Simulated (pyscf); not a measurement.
# Concerted fragmentation: `[CH3][GeH2]` [doublet] + `[ClH]` → `[CH4]` + `[GeH2]` [singlet] + `[Cl]` [doublet]

Gas phase, doublet surface, charge 0. Bonds broken: C1–Ge2, H3–Cl9. Bonds formed: C1–H3. PySCF, gas phase, ωB97X-D3(BJ)/def2-SVP geometries.

Transition state (Å):

```xyz
9

C      0.8335     0.0865     0.3590
Ge    -1.6716     0.2572     0.7881
H      1.9814    -0.3406     0.5075
H      0.3546    -0.5677     1.1138
H      0.6204    -0.1342    -0.6915
H      0.9286     1.1466     0.6138
H     -1.5761     0.3186     2.3663
H     -1.9671    -1.2964     0.7339
Cl     3.4666    -0.9295     0.7358
```

One imaginary mode, 977i cm⁻¹; descent along it reached the two sides named, in the forms told below.

```csv
bond,change,reactant side (Å),saddle,product side
C1–Ge2,breaks,1.961,2.547,2.9
H3–Cl9,breaks,1.283,1.614,2.9
C1–H3,forms,2.8,1.234,1.100
```

Electronic energies relative to the separated reactants (kcal/mol):

```tsv
level	barrier	reaction energy	reverse barrier
ωB97X-D3(BJ)/def2-TZVP	52.1	+52.9	-0.8
PBE/def2-TZVP	35.5	+53.5	-18.0
r²SCAN/def2-TZVP	41.3	+56.7	-15.4
B3LYP-D3(BJ)/def2-TZVP	39.5	+47.1	-7.6
PBE0-D3(BJ)/def2-TZVP	44.6	+55.0	-10.4
M06-2X/def2-TZVP	51.3	+54.0	-2.7
ωB97M-D3(BJ)/def2-TZVP	50.7	+49.7	1.1
HF/def2-TZVP	62.3	+36.0	26.3
```

With ωB97M-D3(BJ)/def2-TZVP energies and thermal terms (ideal gas, 1 atm, RRHO with modes under 100 cm⁻¹ raised to 100, one conformer, R ln 2 for chiral ones without a mode under 150 cm⁻¹), in kcal/mol:

```json
[
 {"T (K)": "298", "ΔH‡": "48.0", "ΔG‡": "55.8", "ΔH": "+49.6", "ΔG": "+42.7"},
 {"T (K)": "600", "ΔH‡": "48.6", "ΔG‡": "63.5", "ΔH": "+49.1", "ΔG": "+35.8"},
 {"T (K)": "900", "ΔH‡": "49.2", "ΔG‡": "70.9", "ΔH": "+48.4", "ΔG": "+29.3"},
 {"T (K)": "1200", "ΔH‡": "49.9", "ΔG‡": "78.0", "ΔH": "+47.7", "ΔG": "+23.0"}
]
```

On the product side the descent ends in a complex, 4.9 kcal/mol under the separated species and 4.1 kcal/mol under the saddle at ωB97X-D3(BJ)/def2-TZVP. At ωB97X-D3(BJ)/def2-TZVP, M06-2X the saddle lies under the separated products, which points to a path from their complex (located at ωB97X-D3(BJ) alone), and parting the products costs more than the saddle. At PBE, r²SCAN, B3LYP-D3(BJ), PBE0-D3(BJ) this geometry lies 7.6 to 18.0 kcal/mol under the separated products. These are single points on another level's saddle, with neither saddle nor complex located at those levels, so they don't tell whether a barrier from the complex remains; reaching the separated products costs at least the reaction energy. This is the saddle that the search found; another between the same sides may lie lower. Left out: orbital degeneracy and the spin-orbit lowering of Cl. Elements up to Kr have no core potential and no relativistic terms here.
